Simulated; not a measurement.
Reaction: ClF (SMILES FCl) → F (doublet) + Cl (doublet) (the Cl-F bond breaks)
Each species at its own B3LYP-D3(BJ)/def2-TZVP minimum.

Quantity: bond dissociation energy (enthalpy at 298 K, B3LYP-D3(BJ) rigid-rotor harmonic-oscillator terms), in kJ/mol. Radicals and triplets start from unrestricted determinants; spin-orbit coupling is neglected. CBS(X,Y): correlation extrapolated as X^-3, Hartree-Fock from the larger set (Q,5: extrapolated as (X+1)exp(-9√X)). A bracket is a step between two methods taken in the basis named. Functionals run without relativity, which enters their misses. Double hybrids freeze cores in their MP2 part. '+ core + X2C': CCSD(T) terms for core correlation (cc-pwCVTZ, 1s frozen past Ne) and scalar relativity (cc-pVTZ-DK).

From measured enthalpies of formation at 298 K: 61.3 kcal/mol (Active Thermochemical Tables 1.112 (ions: stationary electron), as tabulated in the package chemicals). The calculations leave out spin-orbit terms.

Task: How far off this value is PBE/def2-TZVPD, in which direction, and which of these levels come nearer: r2SCAN/def2-TZVPD, PBE0/def2-TZVPD, wB97M-V/def2-TZVPD, B2PLYP/def2-TZVPD, CCSD(T)/CBS(cc-pV(Q+d)Z,cc-pV(5+d)Z) + core + X2C?

Result: PBE gives 299.5 kJ/mol, 43.1 kJ/mol above it. Errors of the others: r2SCAN/def2-TZVPD 1.5; PBE0/def2-TZVPD -4.3; wB97M-V/def2-TZVPD 6.7; B2PLYP/def2-TZVPD -8.1; CCSD(T)/CBS(cc-pV(Q+d)Z,cc-pV(5+d)Z) + core + X2C 4.4; CCSD(T)/CBS(cc-pV(Q+d)Z,cc-pV(5+d)Z) + [CCSDT(Q) - CCSD(T)]/cc-pV(Q+d)Z + [CCSDTQ - CCSDT(Q)]/cc-pV(D+d)Z + core + X2C 5.3 kJ/mol. Nearer than PBE: r2SCAN/def2-TZVPD, PBE0/def2-TZVPD, wB97M-V/def2-TZVPD, B2PLYP/def2-TZVPD, CCSD(T)/CBS(cc-pV(Q+d)Z,cc-pV(5+d)Z) + core + X2C, CCSD(T)/CBS(cc-pV(Q+d)Z,cc-pV(5+d)Z) + [CCSDT(Q) - CCSD(T)]/cc-pV(Q+d)Z + [CCSDTQ - CCSDT(Q)]/cc-pV(D+d)Z + core + X2C.
